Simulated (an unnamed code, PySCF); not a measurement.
Stretching the H1–H2 bond in H2 (multiplicity 1 held). Energies count from the point at 0.744 Å.


R- and RO- levels are restricted; in cc, def2 and unpolarised 6-31G sets they are followed outwards from rest. Unrestricted levels (U-) break spin symmetry where that is lower. Levels need not reach the same state.

Rows in 6-31G* carry no dispersion term and start afresh at each structure (6-31G* with six Cartesian d functions).

The values were computed with the unnamed code (Gaussian orbitals); PySCF for 6-31G* rows. Each number belongs to the level named beside it.

Q: One of these levels gives 4.526 eV for the energy at R = 2.976 Å. Which?
(A) U-HF/6-31G*
(B) U-PBE/cc-pVTZ
(C) R-PBE/cc-pVTZ

A: B, U-PBE/cc-pVTZ. The others give 3.537 (U-HF/6-31G*), 6.135 (R-PBE/cc-pVTZ)

Doubts at one or more of the structures used: a spin-contaminated determinant (U-HF/6-31G*, U-PBE/cc-pVTZ); a restricted determinant that unrestricted orbitals would lower (R-PBE/cc-pVTZ).

The unnamed code is a program for electronic structure.
